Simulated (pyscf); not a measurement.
**Substitution at C: H₃C–Ga(OH)–OH + H• -> CH₄ + [HO–Ga–OH]•**

Gas phase, doublet surface, charge 0. Bonds broken: C1–Ga2. Bonds formed: C1–H10. Structures and frequencies: ωB97X-D3(BJ)/def2-SVP in PySCF.

Transition state (Å):

```xyz
10

C      0.4073     0.2949     0.5305
Ga    -1.4373    -0.0278    -0.5664
O     -2.1078    -1.4034    -1.5138
O     -2.5443     1.3801    -0.5172
H      0.2473    -0.4814     1.2825
H      0.1188     1.3269     0.7529
H      1.0970     0.0919    -0.2919
H     -1.5489    -2.1857    -1.5704
H     -3.3682     1.2425    -1.0000
H      1.6650     0.6421     1.3371
```

One imaginary mode, 1483i cm⁻¹; descent along it reached the two sides named.

| bond | change | reactant side (Å) | saddle | product side |
|---|---|---|---|---|
| C1–Ga2 | breaks | 1.947 | 2.170 | 3.7 |
| C1–H10 | forms | 3.8 | 1.534 | 1.100 |

Electronic energies relative to the separated reactants (kJ/mol):

```
level                   barrier  reaction energy  reverse barrier
----------------------  -------  ---------------  ---------------
ωB97X-D3(BJ)/def2-TZVP     90.1           -118.7            208.7
PBE/def2-TZVP              44.5           -138.1            182.6
r²SCAN/def2-TZVP           49.3           -138.5            187.7
B3LYP-D3(BJ)/def2-TZVP     54.5           -146.8            201.3
PBE0-D3(BJ)/def2-TZVP      65.2           -128.1            193.3
M06-2X/def2-TZVP           79.0           -131.4            210.4
ωB97M-D3(BJ)/def2-TZVP     81.4           -134.4            215.7
HF/def2-TZVP              144.3           -126.8            271.1
```

With ωB97M-D3(BJ)/def2-TZVP energies and thermal terms (ideal gas, 1 atm, RRHO with modes under 100 cm⁻¹ raised to 100, one conformer, R ln 2 for rigid chiral ones), in kJ/mol:

| T (K) | ΔH‡ | ΔG‡ | ΔH | ΔG |
|---|---|---|---|---|
| 298 | 84.4 | 111.7 | -116.6 | -126.1 |
| 600 | 81.8 | 140.5 | -123.6 | -133.0 |
| 900 | 79.9 | 170.3 | -130.6 | -136.2 |
| 1200 | 78.3 | 200.7 | -137.0 | -137.1 |

Abstraction by the radical was not located in this set and often lies lower. This is the saddle that the search found; another between the same sides may lie lower. The angle at the attacked C is 175°. Elements up to Kr have no core potential and no relativistic terms here.
